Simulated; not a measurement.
# Cohesive energy of 1T (CdI2-type) HfSe2 at several levels of theory

No measured value is used here.

| level (code) | value (eV/atom) | cell (Å³/atom) |
|---|---|---|
| LDA | 6.18 | 23.26 |
| PBE | 5.23 | 28.86 |
| PBEsol | 5.68 | 24.57 |
| PBE-D3(BJ) | 5.58 | 24.29 |
| r²SCAN-D4 | 5.46 | 25.71 |
| HSE06 | 5.17 | 28.06 |
| HSE06-D3(BJ) | 5.65 | 23.71 |
| PBE0 | 5.17 | 28.02 |
| PBE0-D3(BJ) | 5.57 | 24.05 |
| r²SCAN0 | 5.22 | 26.57 |
| r²SCANh | 5.30 | 26.56 |

Free atoms are spin-polarised, in the lowest state found; at levels without +SOC their spin–orbit coupling is left out.  Density-functional levels without +SOC have no spin–orbit coupling, which shifts binding energies of heavy elements. LDA: LDA has no dispersion term either, though it tends to give short spacings of layers, chains or molecules. PBE, HSE06, PBE0, r²SCAN0, r²SCANh: for this layered solid the relaxed cell lies over 5 % above the published volume, where the minimum can be shallow. PBE, PBEsol, HSE06, PBE0, r²SCAN0, r²SCANh: the cell comes from a level without a dispersion term, which matters for the spacing of layers, chains or molecules. HSE06, HSE06-D3(BJ), PBE0, PBE0-D3(BJ), r²SCAN0, r²SCANh: the free atom's electronic state is in doubt. Each level is taken at its own relaxed cell. Cutoffs and k meshes differ between the levels. The program's density-functional and Hartree–Fock values are scalar-relativistic unless marked +SOC, with PAW data made under PBE.

The program is a first-principles code.
